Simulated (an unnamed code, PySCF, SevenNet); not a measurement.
**Bulk modulus of zinc-blende AlN (metastable phase) at several levels of theory**

No measured value is used here.

```csv
level (code),value (GPa),cell (Å³/atom)
SevenNet-0,201,10.65
PBE (unnamed code),[?],10.67
PBEsol-D3(BJ) (unnamed code),207,10.31
r²SCAN+rVV10 (unnamed code),212,10.39
Hartree–Fock (unnamed code),[?],10.36
MP2 (PySCF),205 ± 6,10.56
CCSD (PySCF),212 ± 6,10.45
```

**Question.** What belongs in the gaps?

**Answer.** 
- PBE (unnamed code), value (GPa): 193
- Hartree–Fock (unnamed code), value (GPa): 230

A ± on a computed value is a rough bar: the spread of its extrapolation, a floor set from checks against published values, or a statistical error. Each level is taken at its own relaxed cell. Cutoffs and k meshes differ between the levels. The unnamed code's density-functional and Hartree–Fock values are scalar-relativistic unless marked +SOC, with PAW data made under PBE.

Machine-learned potentials (SevenNet-0) are trained on DFT data: a solid inside that data is no test of them.
